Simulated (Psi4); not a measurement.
# C2H5N (SMILES [H]/N=C\C) at revPBE/6-311+G(d,p)

What is the vertical ionisation energy of C2H5N at revPBE/6-311+G**? 

The results are computed with Psi4 1.11.

1 further run of the same task is left out (set aside as unsound or not needed).

## Step 1: The molecule

The species is C2H5N (8 atoms), meant as a singlet with charge 0. As SMILES, `[H]/N=C\C`. Geometry: relaxed at PBE0-D4/def2-TZVP.

Bond lengths: C1–C2 1.493 Å, C2–N3 1.263 Å, C1–H4 1.094 Å, C1–H5 1.092 Å, C1–H6 1.094 Å, C2–H7 1.095 Å, N3–H8 1.023 Å. Angles: C1–C2–N3 127.9°, C1–C2–H7 115.5°, N3–C2–H7 116.6°, C2–C1–H4 110.3°, C2–C1–H5 111.6°, C2–C1–H6 110.3°, C2–N3–H8 110.6°, H4–C1–H5 109.0°, H4–C1–H6 106.6°, H5–C1–H6 108.9°.

## Step 2: Energy and forces at revPBE/6-311+G(d,p)

Contents of c2h5n.json:

```json
{
  "schema_name": "qcschema_input",
  "schema_version": 1,
  "molecule": {
    "schema_name": "qcschema_molecule",
    "schema_version": 2,
    "symbols": ["C", "C", "N", "H", "H", "H", "H", "H"],
    "geometry": [-0.89043895, 1.11852889, -0.59715346, 1.25307739, -0.32314317, 0.53724914, 1.31865089, -2.63616794, 1.12174143, -0.31822988, 1.95170914, -2.40127499, -2.53657938, -0.08579357, -0.90744649, -1.42995576, 2.68870233, 0.63570387, 2.9704605, 0.77422079, 0.9004545, -0.36698481, -3.48786751, 0.710726],
    "molecular_charge": 0,
    "molecular_multiplicity": 1,
    "fix_symmetry": "c1"
  },
  "driver": "gradient",
  "model": {
    "method": "revpbe",
    "basis": "6-311+G**"
  },
  "keywords": {
    "puream": true,
    "e_convergence": 1e-09,
    "d_convergence": 1e-08,
    "scf_type": "pk",
    "dft_radial_points": 99,
    "dft_spherical_points": 590,
    "scf_properties": ["DIPOLE", "QUADRUPOLE", "WIBERG_LOWDIN_INDICES"]
  }
}
```

The run is started by

```bash
psi4 --qcschema c2h5n.json -n 1 --memory 1600MB
```

stdout, cut to the lines that bear on the results:

```text
[...]
  Running in c1 symmetry.
[...]
  Nuclear repulsion =   71.159684048184786
[...]
  Multiplicity = 1
[...]
  Nalpha       = 12
  Nbeta        = 12
[...]
    Number of basis functions: 96
[...]
   @RKS iter   1:  -133.46886895261261   -1.04675e-01   1.03008e-02 ADIIS/DIIS
[...]
   @RKS iter  12:  -133.95348697939843   -2.07478e-12   3.12816e-09 DIIS
[...]
    Orbital Energies [Eh]
    ---------------------
    Doubly Occupied:
       1A    -13.976656     2A     -9.936778     3A     -9.902023
       4A     -0.832736     5A     -0.673782     6A     -0.536708
       7A     -0.420417     8A     -0.404056     9A     -0.390919
      10A     -0.341436    11A     -0.281314    12A     -0.221639
[...]
  @RKS Final Energy:  -133.95348697939843
   => Energetics <=
    Nuclear Repulsion Energy =             71.1596840481847863
    One-Electron Energy =                -320.2488323413817852
    Two-Electron Energy =                 134.7195457880329172
    DFT Exchange-Correlation Energy =     -19.5838844742343454
    Empirical Dispersion Energy =           0.0000000000000000
    VV10 Nonlocal Energy =                  0.0000000000000000
    Total Energy =                       -133.9534869793984342
[...]
 Multipole Moments:
 ------------------------------------------------------------------------------------
     Multipole            Electronic (a.u.)      Nuclear  (a.u.)        Total (a.u.)
 ------------------------------------------------------------------------------------
 L = 1.  Multiply by 2.5417464519 to convert [e a0] to [Debye]
 Dipole X            :          1.4053993           -2.0525805           -0.6471812
 Dipole Y            :         -1.6963657            2.3867711            0.6904054
 Dipole Z            :          0.9257653           -1.3301061           -0.4043407
 Magnitude           :                                                    1.0290746
 L = 2.  Multiply by 1.3450342976 to convert [e a0^2] to [Debye ang]
 Quadrupole XX       :        -54.9693945           40.1237953          -14.8455992
 Quadrupole XY       :         31.0991920          -28.8135920            2.2856000
[...]
  -Total Gradient:
     Atom            X                  Y                   Z
    ------   -----------------  -----------------  -----------------
       1        0.002497709715    -0.002834494927     0.001600939940
       2       -0.000806506944    -0.015625399493     0.003480957999
       3       -0.009937338418     0.022502783652    -0.009090429736
       4       -0.001217129051    -0.002839355658     0.005474485144
       5        0.005169746063     0.003060478808     0.001153424508
       6        0.001989194751    -0.004966172790    -0.003297171279
       7       -0.005348605047    -0.003491228839    -0.001108993403
       8        0.007652702113     0.004195048229     0.001786301298
[...]
```

The result, in JSON:

```text
{
 "driver": "gradient",
 "model": {
  "method": "revpbe",
  "basis": "6-311+G**"
 },
 "success": true,
 "return_result": [0.0024977097149788824, -0.0028344949270148745, 0.0016009399395174907, -0.0008065069438429814, -0.015625399493289505, 0.0034809579985329714, -0.009937338418366387, 0.022502783652289693, -0.009090429735878452, -0.0012171290512033028, -0.0028393556580966067, 0.005474485143678376, 0.005169746063213493, 0.003060478808113748, 0.0011534245081553374, 0.001989194751094832, -0.004966172789682366, -0.0032971712790950125, -0.005348605046811866, -0.003491228839063415, -0.0011089934031244877, 0.007652702112838777, 0.004195048228855552, 0.0017863012979754955],
 "properties": {
  "calcinfo_nbasis": 96,
  "calcinfo_nmo": 96,
  "calcinfo_nalpha": 12,
  "calcinfo_nbeta": 12,
  "calcinfo_natom": 8,
  "nuclear_repulsion_energy": 71.15968404818479,
  "return_energy": -133.95348697939843,
  "return_gradient": [0.0024977097149788824, -0.0028344949270148745, 0.0016009399395174907, -0.0008065069438429814, -0.015625399493289505, 0.0034809579985329714, -0.009937338418366387, 0.022502783652289693, -0.009090429735878452, -0.0012171290512033028, -0.0028393556580966067, 0.005474485143678376, 0.005169746063213493, 0.003060478808113748, 0.0011534245081553374, 0.001989194751094832, -0.004966172789682366, -0.0032971712790950125, -0.005348605046811866, -0.003491228839063415, -0.0011089934031244877, 0.007652702112838777, 0.004195048228855552, 0.0017863012979754955],
  "scf_one_electron_energy": -320.2488323413818,
  "scf_two_electron_energy": 134.71954578803292,
  "scf_xc_energy": -19.583884474234345,
  "scf_dipole_moment": [-0.6471812318111403, 0.6904053714765956, -0.40434071945722305],
  "scf_total_energy": -133.95348697939843,
  "scf_total_gradient": [0.0024977097149788824, -0.0028344949270148745, 0.0016009399395174907, -0.0008065069438429814, -0.015625399493289505, 0.0034809579985329714, -0.009937338418366387, 0.022502783652289693, -0.009090429735878452, -0.0012171290512033028, -0.0028393556580966067, 0.005474485143678376, 0.005169746063213493, 0.003060478808113748, 0.0011534245081553374, 0.001989194751094832, -0.004966172789682366, -0.0032971712790950125, -0.005348605046811866, -0.003491228839063415, -0.0011089934031244877, 0.007652702112838777, 0.004195048228855552, 0.0017863012979754955],
  "scf_iterations": 12
 }
}
```

It took 29 s on 1 thread of Intel Xeon Platinum 8488C (Sapphire Rapids), shared host; peak memory 0.77 GiB.

## Step 3: The doublet cation at the same level

Contents of c2h5n.py:

```python
import psi4

psi4.set_memory(1600000000)
psi4.set_num_threads(1)
psi4.set_output_file('c2h5n.out', False)

molecule = psi4.geometry("""
1 2
C     -0.471200     0.591900    -0.316000
C      0.663100    -0.171000     0.284300
N      0.697800    -1.395000     0.593600
H     -0.168400     1.032800    -1.270700
H     -1.342300    -0.045400    -0.480200
H     -0.756700     1.422800     0.336400
H      1.571900     0.409700     0.476500
H     -0.194200    -1.845700     0.376100
symmetry c1
""")

psi4.set_options({
    'reference': 'uks',
    'puream': True,
    'e_convergence': 1e-09,
    'd_convergence': 1e-08,
    'scf_type': 'pk',
    'dft_radial_points': 99,
    'dft_spherical_points': 590,
    'maxiter': 200,
})

energy_value, wavefunction = psi4.gradient('revpbe/6-311+G**', return_wfn=True)
print('gradient / Eh bohr^-1')
print(energy_value.np.round(6))
print(f'energy = {wavefunction.energy():.10f} Eh')
```

The run is started by

```bash
python c2h5n.py
```

c2h5n.out, cut to the lines that bear on the results:

```text
[...]
  Running in c1 symmetry.
[...]
  Nuclear repulsion =   71.159683989324563
[...]
  Multiplicity = 2
[...]
  Nalpha       = 12
  Nbeta        = 11
[...]
    Number of basis functions: 96
[...]
   @UKS iter   1:  -133.30931397472389    5.48799e-02   7.89758e-03 DIIS/ADIIS
[...]
   @UKS iter  14:  -133.58949333254094   -6.53699e-13   3.44329e-09 DIIS
[...]
   @S^2 Observed:                7.558712294E-01
[...]
  @UKS Final Energy:  -133.58949333254094
   => Energetics <=
    Nuclear Repulsion Energy =             71.1596839893245630
    One-Electron Energy =                -313.3848098340409933
    Two-Electron Energy =                 127.8893640565881640
    DFT Exchange-Correlation Energy =     -19.2537315444126449
    Empirical Dispersion Energy =           0.0000000000000000
    VV10 Nonlocal Energy =                  0.0000000000000000
    Total Energy =                       -133.5894933325409397
[...]
 Multipole Moments:
 ------------------------------------------------------------------------------------
     Multipole            Electronic (a.u.)      Nuclear  (a.u.)        Total (a.u.)
 ------------------------------------------------------------------------------------
 L = 1.  Multiply by 2.5417464519 to convert [e a0] to [Debye]
 Dipole X            :          1.8120813           -2.0525805           -0.2404992
 Dipole Y            :         -2.2306719            2.3867711            0.1560992
 Dipole Z            :          1.2041563           -1.3301061           -0.1259497
 Magnitude           :                                                    0.3131616
[...]
  -Total Gradient:
     Atom            X                  Y                   Z
    ------   -----------------  -----------------  -----------------
       1        0.023563912538     0.004128186277     0.007622207586
       2       -0.047566572023     0.004507700493    -0.018519110055
       3        0.039510097656    -0.042592525355     0.024791039293
       4       -0.008475847836     0.000445501415     0.005447199812
       5        0.004675504774     0.002285456951     0.001161065205
       6       -0.003167120787    -0.003074219259    -0.009068779297
       7       -0.008438290109    -0.007712561347    -0.001217596133
       8       -0.000101798867     0.042013335568    -0.010216280839
[...]
```

The script printed:

```text
gradient / Eh bohr^-1
[[ 0.023564  0.004128  0.007622]
 [-0.047567  0.004508 -0.018519]
 [ 0.03951  -0.042593  0.024791]
 [-0.008476  0.000446  0.005447]
 [ 0.004676  0.002285  0.001161]
 [-0.003167 -0.003074 -0.009069]
 [-0.008438 -0.007713 -0.001218]
 [-0.000102  0.042013 -0.010216]]
energy = -133.5894933325 Eh
```

Run time: 46 s. Hardware: 1 thread of Intel Xeon Platinum 8488C (Sapphire Rapids), shared host; peak memory 0.78 GiB.

## Step 4: Summary of results

At revPBE/6-311+G**:

| quantity | value |
| --- | --- |
| singlet C2H5N: total energy | -133.95349 Eh |
| singlet C2H5N: dipole moment | 2.62 D |
| singlet C2H5N: HOMO energy | -6.03 eV |
| singlet C2H5N: LUMO energy | -1.15 eV |
| singlet C2H5N: HOMO–LUMO gap | 4.88 eV |
| singlet C2H5N: largest force on an atom | 1.349 eV/Å |
| doublet cation: total energy | -133.58949 Eh |
| doublet cation: HOMO energy (highest over α and β) | -15.28 eV |
| doublet cation: LUMO energy (lowest over α and β) | -13.67 eV |
| doublet cation: ⟨S²⟩ | 0.756 |
| doublet cation: largest force on an atom | 3.248 eV/Å |
| vertical ionisation energy (to the doublet cation) | 9.905 eV |

In words: The vertical ionisation energy comes to 9.90 eV (228 kcal/mol). The largest force (singlet C2H5N) is 1.35 eV/Å: the shape isn't a stationary point for this species at this level. −ε(HOMO) before ionisation, 6.03 eV, is 3.87 eV below this ionisation energy.
